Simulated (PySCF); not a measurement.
Unknown compound

An unknown has the formula C3H5NO. Its calculated NMR data are:

¹H NMR (400 MHz, computed): δ 3.22 (q, J = 7.9 Hz, 2H), 1.30 (t, J = 7.9 Hz, 3H).

¹³C{¹H} NMR (computed): δ 123.3 (C), 40.5 (CH2), 20.6 (CH3).

Level of theory: structure optimised with PBE0-D3(BJ)/def2-SVP, spin–spin couplings from B3LYP/pcJ-1 (spin–dipole term only in couplings to heteroatoms), σ from GIAO-B97-2/pcSseg-2, in PySCF (in vacuum, averaged over atoms made equivalent by symmetry, fast rotation or ring inversion, non-relativistic Hamiltonian, a single conformation).

Chemical shifts δ = σref − σ; ¹H (31.36 ppm), ¹³C (183.46 ppm) vs TMS, all at this level.

**Question.** Deduce the structure.

**Answer.** 
1. Rings plus π bonds: 2 (no ring in the answer).
2. 3 carbon signals for 3 carbons: no two carbons are equivalent.
3. Carbon types of the structure: 1 × C, 1 × CH2, 1 × CH3, which accounts for all hydrogens.
4. δC 123.3: central carbon of a heterocumulene.
5. δC 40.5: sp3 CH2 bonded to N; deshielded by the electronegative neighbour.
6. δC 20.6: methyl carbon; aliphatic region, no heteroatom directly attached.
7. δH 3.22: hydrogen on an sp3 CH2 bonded to N; its carbon carries N, hence the downfield position.
8. δH 1.30: hydrogen on a methyl carbon.
9. The protons at 1.30 and 3.22 share a coupling of 7.9 Hz (vicinal).

The compound is Ethylisocyanate.

The shifts were computed for this structure.

Splittings below 1 Hz are ignored in the labels, and close J values are merged. Unscaled 3J(H,H) at this level run about 10 % above measured values. Shifts are as computed. Against solution values, carbons near 30 ppm lie about +4 ppm off and those near 130 ppm about +7 ppm. Of 1211 compounds with measured shifts, 218 miss one by over three times the rms of a fit or turn the order of signals round; such compounds aren't used in these exercises.

Wall times with 10 atoms in the input: B3LYP/pcJ-1 indirect spin-spin coupling, 13 s; B97-2/pcSseg-2 NMR shielding, 19 s. They ran on one thread of Arm Neoverse V1. This isn't a like-for-like benchmark. The hosts were shared with other jobs, which can slow a run.
